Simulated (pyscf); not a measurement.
Elementary routes open to F–C(F)(F)–O–Si(F)(F)–F (SMILES FC(F)(F)O[Si](F)(F)F) + H• (SMILES [H]) in the gas phase (doublet surface):
A. HO–Si(F)(F)–F (SMILES O[Si](F)(F)F) + F–C•(F)–F (SMILES F[C](F)F) (C–O broken; H–O formed)
B. F–C•(F)–O–Si(F)(F)–F (SMILES F[C](F)O[Si](F)(F)F) + HF (SMILES F) (C–F broken; F–H formed)

Single points on ωB97X-D3(BJ)/def2-SVP structures (PySCF, gas phase).

**Question.** Rank the routes by free-energy barrier at 1200 K, lowest first, for ωB97M-D3(BJ)/def2-TZVP energies (ideal gas, 1 atm, RRHO with modes under 100 cm⁻¹ raised to 100, one conformer, R ln 2 for chiral ones without a mode under 150 cm⁻¹).

**Answer.** B (65.1 kcal/mol), A (69.4 kcal/mol)

Route B is the fastest of these, ahead of the next by 4.3 kcal/mol. The most stable products are those of A (ΔG = -28.2 kcal/mol), whose barrier is 4.3 kcal/mol higher: the kinetic and the thermodynamic product differ. At 298 K B is still the fastest. Only these routes are compared; each barrier is that of the saddle found, and lower ones may exist.
